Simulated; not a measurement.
We consider antifluorite Na2Se, described by B3LYP (VWN-RPA form) (PAW).

Run with plane-wave cutoff 460 eV, 6×6×6 k mesh, Fermi–Dirac smearing 0.01 eV, scalar-relativistic PAW data made under PBE.

Energies at three volumes about the minimum:

```
V (Å³/atom)  E − E_lowest (meV/atom)
-----------  -----------------------
26.009                          1.68
26.731                          0.00
27.400                          1.11
```

Question: Fit a parabola by hand: where is the minimum, what lattice constant follows, and what is the bulk modulus?

Answer: Slopes: (0.00 − 1.68)/(26.731 − 26.009) = -2.327 and (1.11 − 0.00)/(27.400 − 26.731) = 1.659 meV/Å³. Curvature E″ = 2 × (1.659 − (-2.327))/(27.400 − 26.009) = 5.731 meV/Å⁶. From the middle of the first interval, the slope vanishes at V0 = 26.3700 − (-2.327)/5.731 = 26.776 Å³/atom. B = V0 E″ = 26.776 × 5.731 meV/Å³ × 0.1602 GPa per meV/Å³ = 24.6 GPa. With 12 atoms in the cube, a = (12 × 26.776)^(1/3) = 6.849 Å. The full Birch–Murnaghan fit to all volumes gives V0 = 26.761 Å³/atom and B0 = 24.3 GPa.
